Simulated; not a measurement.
How the Voigt–Reuss–Hill bulk modulus of graphite moves with the method

No measured value is used here. The Voigt–Reuss–Hill value is the mean of two bounds, which lie far apart in so anisotropic a crystal (Voigt and Reuss: 293 and 28 GPa in LDA, 259 and 8 GPa in PBEsol, 273 and 20 GPa in r²SCAN). A single crystal under hydrostatic pressure follows the Reuss value, so it is far softer than the table suggests.

| level (code) | value (GPa) | cell (Å³/atom) |
|---|---|---|
| LDA | 160 | 8.61 |
| PBEsol | 133 | 9.53 |
| r²SCAN | 147 | 9.22 |

LDA: LDA has no dispersion term either, though it tends to give short spacings of layers, chains or molecules. PBEsol, r²SCAN: the cell comes from a level without a dispersion term, which matters for the spacing of layers, chains or molecules. Each level is taken at its own relaxed cell. Cutoffs differ between the levels. The program's density-functional and Hartree–Fock values are scalar-relativistic unless marked +SOC, with PAW data made under PBE.

The program is a quantum-chemistry and plane-wave code.
